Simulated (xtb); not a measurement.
**One shape, several levels: triplet CH2N2**

Wanted: a comparison of 3 runs (GFN2-xTB, GFN0-xTB, GFN1-xTB) of triplet CH2N2. 

The calculation is run with xtb 6.7.1.

9 further runs of the same task are left out: 9 set aside as unsound or not needed.

**1. The system as given**

CH2N2: 5 atoms, total charge 0, spin state triplet. SMILES of the parent species: `N=C=N`. The shape is that of a PBE0-D4/def2-TZVP optimisation. That shape belongs to the parent species and isn't relaxed for this state.

Bond lengths: N1–C2 1.217 Å, C2–N3 1.217 Å, N1–H4 1.010 Å, N3–H5 1.010 Å. Angles: N1–C2–N3 171.2°, C2–N1–H4 119.5°, C2–N3–H5 119.5°.

**2. Energy and gradient at GFN2-xTB (run 1)**

Contents of xtb.inp:

```
$chrg 0
$spin 2
$end
```

Contents of struc.xyz:

```xyz
5

N     -1.223010    -0.197100    -0.034990
C     -0.008090    -0.139620    -0.075660
N      1.197320    -0.245880    -0.204970
H     -1.767940     0.622550    -0.262140
H      1.801730    -0.039940     0.577760
```

On the command line:

```console
$ xtb struc.xyz --input xtb.inp --grad --gfn 2 -P 1 > xtb.out
```

Output:

```text
* xtb version 6.7.1
[...]
          :  # basis functions                  14          :
[...]
          :  # electrons                        16          :
[...]
          :  Hamiltonian                  GFN2-xTB          :
[...]
          :  net charge                          0          :
          :  unpaired electrons                  2          :
[...]
   *** convergence criteria satisfied after 12 iterations ***
[...]
         ::                     SUMMARY                     ::
         :::::::::::::::::::::::::::::::::::::::::::::::::::::
         :: total energy              -8.741722823900 Eh    ::
         :: gradient norm              0.155653142543 Eh/a0 ::
         :: HOMO-LUMO gap              0.017231141371 eV    ::
         ::.................................................::
         :: SCC energy                -8.902378809900 Eh    ::
         :: -> isotropic ES            0.009541264777 Eh    ::
         :: -> anisotropic ES          0.001977346104 Eh    ::
         :: -> anisotropic XC          0.007438903937 Eh    ::
         :: -> dispersion             -0.001400534682 Eh    ::
         :: repulsion energy           0.160655986000 Eh    ::
         :: add. restraining           0.000000000000 Eh    ::
         :: total charge              -0.000000000000 e     ::
         :::::::::::::::::::::::::::::::::::::::::::::::::::::
[...]
         9        0.5826           -0.1851065              -5.0370 (HOMO)
        10        0.4174           -0.1844733              -5.0198 (LUMO)
[...]
          | TOTAL ENERGY               -8.741722823900 Eh   |
          | GRADIENT NORM               0.155653142543 Eh/α |
          | HOMO-LUMO GAP               0.017231141371 eV   |
           -------------------------------------------------
[...]
```

Standard error:

```text
normal termination of xtb
```

Run time: 0.056 s. Hardware: 1 thread of AMD EPYC 7R43 (Zen 3), shared host.

**3. Energy and gradient at GFN0-xTB (run 2)**

Contents of struc.xyz:

```xyz
5

N     -1.22301000    -0.19710000    -0.03499000
C     -0.00809000    -0.13962000    -0.07566000
N      1.19732000    -0.24588000    -0.20497000
H     -1.76794000     0.62255000    -0.26214000
H      1.80173000    -0.03994000     0.57776000
```

On the command line:

```console
$ xtb struc.xyz --uhf 2 --gfn 0 --grad > run.log
```

Output:

```text
* xtb version 6.7.1
[...]
          :  # basis functions                  16          :
[...]
          :  # electrons                        16          :
[...]
 Zeroth order Hamiltonian       ...        0 min,  0.000 sec ( 12.572%)
[...]
         ::                     SUMMARY                     ::
         :::::::::::::::::::::::::::::::::::::::::::::::::::::
         :: total energy              -8.859680071939 Eh    ::
         :: gradient norm              0.150304138839 Eh/a0 ::
         :: HOMO-LUMO gap              0.013387241477 eV    ::
         ::.................................................::
         :: H0 energy                 -8.884045585756 Eh    ::
         :: repulsion energy           0.156681773359 Eh    ::
         :: electrostat energy        -0.109197391754 Eh    ::
         :: -> Gsolv                   0.000000000000 Eh    ::
         ::    -> Gsasa                0.000000000000 Eh    ::
         ::    -> Gshift               0.000000000000 Eh    ::
         :: dispersion energy         -0.000648041744 Eh    ::
         :: short-range corr.         -0.022470826043 Eh    ::
         :: add. restraining           0.000000000000 Eh    ::
         :: total charge              -0.000000000000 e     ::
         :::::::::::::::::::::::::::::::::::::::::::::::::::::
[...]
         9        0.5644           -0.2319360              -6.3113 (HOMO)
        10        0.4356           -0.2314440              -6.2979 (LUMO)
[...]
          | TOTAL ENERGY               -8.859680071939 Eh   |
          | GRADIENT NORM               0.150304138839 Eh/α |
          | HOMO-LUMO GAP               0.013387241477 eV   |
           -------------------------------------------------
[...]
```

Standard error:

```text
normal termination of xtb
```

Run time: 0.048 s. Hardware: 1 thread of AMD EPYC 7R43 (Zen 3), shared host.

**4. Energy and forces at GFN1-xTB (run 3)**

Contents of .CHRG:

```
0
```

Contents of .UHF:

```
2
```

Contents of coord:

```
$coord
     -2.311153947679     -0.372465019164     -0.066121517101  n
     -0.015287884348     -0.263843561520     -0.142976678589  c
      2.262606883537     -0.464645859523     -0.387337163765  n
     -3.340922404771      1.176448998886     -0.495372806309  h
      3.404776250522     -0.075475661418      1.091808165764  h
$end
```

On the command line:

```console
$ xtb coord --gfn 1 --json --grad -P 1 > out.txt 2> xtb.err
```

Output:

```text
* xtb version 6.7.1
[...]
          :  # basis functions                  16          :
[...]
          :  # electrons                        16          :
[...]
          :  Hamiltonian                  GFN1-xTB          :
[...]
          :  net charge                          0          :
          :  unpaired electrons                  2          :
[...]
   *** convergence criteria satisfied after 9 iterations ***
[...]
         ::                     SUMMARY                     ::
         :::::::::::::::::::::::::::::::::::::::::::::::::::::
         :: total energy              -9.324835815620 Eh    ::
         :: gradient norm              0.177635320419 Eh/a0 ::
         :: HOMO-LUMO gap              0.057523242610 eV    ::
         ::.................................................::
         :: SCC energy                -9.479122294860 Eh    ::
         :: -> electrostatic           0.020950919866 Eh    ::
         :: repulsion energy           0.155167451269 Eh    ::
         :: dispersion energy         -0.000880972029 Eh    ::
         :: halogen bond corr.         0.000000000000 Eh    ::
         :: add. restraining           0.000000000000 Eh    ::
         :: total charge              -0.000000000000 e     ::
         :::::::::::::::::::::::::::::::::::::::::::::::::::::
[...]
         9        0.7526           -0.2105648              -5.7298 (HOMO)
        10        0.2474           -0.2084508              -5.6722 (LUMO)
[...]
          | TOTAL ENERGY               -9.324835815620 Eh   |
          | GRADIENT NORM               0.177635320419 Eh/α |
          | HOMO-LUMO GAP               0.057523242610 eV   |
           -------------------------------------------------
[...]
```

Standard error:

```text
normal termination of xtb
```

Wall time 0.044 s (1 thread of AMD EPYC 7R43 (Zen 3), shared host).

**5. All runs side by side**

| run | level | energy (Eh) | dipole moment (D) | HOMO energy (eV) | LUMO energy (eV) | wall time |
| --- | --- | --- | --- | --- | --- | --- |
| 1 | GFN2-xTB | -8.741723 | 1.64 | -5.04 | -5.02 | 0.056 s |
| 2 | GFN0-xTB | -8.859680 | 1.56 | -6.31 | -6.30 | 0.048 s |
| 3 | GFN1-xTB | -9.324836 | 2.02 | -5.73 | -5.67 | 0.044 s |

**6. Outcome**

```
                          quantity         value
               run 3: total energy   -9.32484 Eh
              run 3: dipole moment        2.02 D
run 3: HOMO energy (partly filled)      -5.73 eV
                run 3: LUMO energy      -5.67 eV
          run 3: dispersion energy  -2.31 kJ/mol
   run 3: largest force on an atom    6.335 eV/Å
```

The dipole moment (its size) runs from 1.56 D (GFN0-xTB) to 2.02 D (GFN1-xTB). Force-field and semi-empirical energies have zeros of their own, so their totals don't compare. All runs together took 0.15 s, the longest 0.056 s.
